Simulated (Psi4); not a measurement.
# BH3S2 (SMILES SBS) at DLPNO-MP2/def2-TZVPD (density fitting, density fitting for correlation, pno convergence loose, sweep point 1)

What is the energy change on altering one bond length of BH3S2 at DLPNO-MP2/def2-TZVPD (density fitting, density fitting for correlation, pno convergence loose, sweep point 1)? 

Program for the calculation: Psi4 1.11.

## Step 1: The system as given

BH3S2 has 6 atoms, charge 0, and is taken as a singlet. SMILES: `SBS`. Geometry: relaxed at PBE0-D4/def2-TZVP. This is one conformer, not always the lowest.

Bond lengths: S1–B2 1.783 Å, B2–S3 1.787 Å, S1–H4 1.346 Å, B2–H5 1.190 Å, S3–H6 1.342 Å. Angles: S1–B2–S3 122.5°, S1–B2–H5 116.2°, S3–B2–H5 121.4°, B2–S1–H4 98.9°, B2–S3–H6 97.3°.

## Step 2: The energy at DLPNO-MP2/def2-TZVPD (density fitting, density fitting for correlation, pno convergence loose, sweep point 1)

calc.inp

```
memory 1600 mb

molecule {
  S     -1.54938645    -1.14366225    -2.86576967
  B      0.17272097    -0.85717977     0.01681856
  S      0.62946777     2.10666668     1.56809474
  H     -2.16487025     1.30032055    -3.20232989
  H      1.01194834    -2.76315754     0.86454970
  H      1.97967709     1.23606986     3.53152018
  units bohr
  symmetry c1
}

set basis def2-TZVPD
set puream true
set scf_type df
set num_frozen_docc 11
set pno_convergence loose

E, wfn = energy('dlpno-mp2', return_wfn=True)
```

The run is started by

```
$ psi4 -i calc.inp -o calc.out -n 1
```

calc.out:

```text
[...]
  Running in c1 symmetry.
[...]
  Nuclear repulsion =  119.768715328681608
[...]
  Multiplicity = 1
[...]
  Nalpha       = 20
  Nbeta        = 20
[...]
    Number of basis functions: 156
[...]
   @DF-RHF iter   1:  -821.51819953805887   -3.95431e-01   2.14813e-03 ADIIS/DIIS
[...]
    Orbital Energies [Eh]
    ---------------------
    Doubly Occupied:
       1A    -91.962956     2A    -91.960987     3A     -8.969939
       4A     -8.967892     5A     -7.653553     6A     -6.651368
       7A     -6.650548     8A     -6.650125     9A     -6.649331
      10A     -6.648419    11A     -6.648032    12A     -1.017696
      13A     -0.968760    14A     -0.677712    15A     -0.599476
      16A     -0.542832    17A     -0.469095    18A     -0.456036
      19A     -0.437031    20A     -0.374882
[...]
  @DF-RHF Final Energy:  -821.58084693099954
   => Energetics <=
    Nuclear Repulsion Energy =            119.7687153286816084
    One-Electron Energy =               -1372.7857862821297203
    Two-Electron Energy =                 431.4362240224486982
    Total Energy =                       -821.5808469309995417
[...]
 Multipole Moments:
 ------------------------------------------------------------------------------------
     Multipole            Electronic (a.u.)      Nuclear  (a.u.)        Total (a.u.)
 ------------------------------------------------------------------------------------
 L = 1.  Multiply by 2.5417464519 to convert [e a0] to [Debye]
 Dipole X            :         -0.4981923            0.6561935            0.1580012
 Dipole Y            :          0.0231779            0.0595063            0.0826842
 Dipole Z            :         -0.8057419            1.0857936            0.2800517
 Magnitude           :                                                    0.3320091
[...]
  @LMP2 iter   4:  -0.446901568080 -4.079e-07  3.244e-07
[...]
```

It took 6.6 s on 1 thread of Intel Xeon Platinum 8488C (Sapphire Rapids), shared host; peak memory 0.37 GiB.

## Step 3: The distorted shape

input.in

```
memory 1600 MB

molecule {
  0 1
  S     -2.62957469    -0.44717156    -4.43654026
  B     -0.90746727    -0.16068908    -1.55395203
  S     -0.45072047     2.80315737    -0.00267585
  H     -3.24505849     1.99681123    -4.77310048
  H     -0.06823990    -2.06666685    -0.70622089
  H      1.97967709     1.23606986     3.53152018
  units au
  symmetry c1
}

set globals {
  basis def2-TZVPD
  puream true
  scf_type df
  num_frozen_docc 11
  pno_convergence loose
}

energy('dlpno-mp2')
```

The run is started by

```
$ psi4 -i input.in -o input.out -n 1
```

input.out:

```text
[...]
  Running in c1 symmetry.
[...]
  Nuclear repulsion =  116.251899932580756
[...]
  Multiplicity = 1
[...]
  Nalpha       = 20
  Nbeta        = 20
[...]
    Number of basis functions: 156
[...]
   @DF-RHF iter   1:  -821.28478376844419   -5.47414e-01   2.50314e-03 ADIIS/DIIS
[...]
    Orbital Energies [Eh]
    ---------------------
    Doubly Occupied:
       1A    -92.004454     2A    -91.968190     3A     -9.004884
       4A     -8.974937     5A     -7.658394     6A     -6.685231
       7A     -6.684573     8A     -6.683904     9A     -6.656303
      10A     -6.655428    11A     -6.654979    12A     -1.013659
      13A     -0.943190    14A     -0.674144    15A     -0.555753
      16A     -0.524494    17A     -0.462348    18A     -0.443599
      19A     -0.381361    20A     -0.381355
[...]
  @DF-RHF Final Energy:  -821.42262939101386
   => Energetics <=
    Nuclear Repulsion Energy =            116.2518999325807556
    One-Electron Energy =               -1365.3266941856804806
    Two-Electron Energy =                 427.6521648620858400
    Total Energy =                       -821.4226293910139702
[...]
 Multipole Moments:
 ------------------------------------------------------------------------------------
     Multipole            Electronic (a.u.)      Nuclear  (a.u.)        Total (a.u.)
 ------------------------------------------------------------------------------------
 L = 1.  Multiply by 2.5417464519 to convert [e a0] to [Debye]
 Dipole X            :         -1.1499067            1.1779392            0.0280325
 Dipole Y            :          0.3108194           -0.2769083            0.0339111
 Dipole Z            :         -1.7894717            1.8444973            0.0550256
 Magnitude           :                                                    0.0704528
[...]
  @LMP2 iter   5:  -0.469719040015 -9.795e-08  2.139e-07
[...]
```

Wall time 6.3 s (1 thread of Intel Xeon Platinum 8488C (Sapphire Rapids), shared host); peak memory 0.38 GiB.

## Step 4: Summary of results

Level: DLPNO-MP2/def2-TZVPD (density fitting, density fitting for correlation, pno convergence loose, sweep point 1), 11 core orbitals frozen.

| quantity | value |
| --- | --- |
| first shape: total energy | -822.02775 Eh |
| first shape: HOMO energy (Hartree–Fock orbitals) | -10.20 eV |
| first shape: LUMO energy (Hartree–Fock orbitals) | 1.04 eV |
| first shape: HOMO–LUMO gap (Hartree–Fock orbitals) | 11.24 eV |
| first shape: correlation energy (11 core orbitals frozen) | -446.9 mEh |
| distorted shape: total energy | -821.89235 Eh |
| distorted shape: HOMO energy (Hartree–Fock orbitals) | -10.38 eV |
| distorted shape: LUMO energy (Hartree–Fock orbitals) | -1.42 eV |
| distorted shape: HOMO–LUMO gap (Hartree–Fock orbitals) | 8.96 eV |
| distorted shape: correlation energy (11 core orbitals frozen) | -469.7 mEh |
| energy change with the S3–H6 bond stretched from 1.342 to 2.417 Å | 3.684 eV |

What this shows: One bond (distorted shape) is far stretched, which a spin-restricted single reference describes badly; perturbation theory on it can break down and give far too much correlation. With the S3–H6 bond stretched from 1.342 to 2.417 Å the energy rises by 3.68 eV (355 kJ/mol). The first shape isn't relaxed at this level, so the change isn't measured from a minimum. A restricted reference can't describe the breaking bond well at this length.
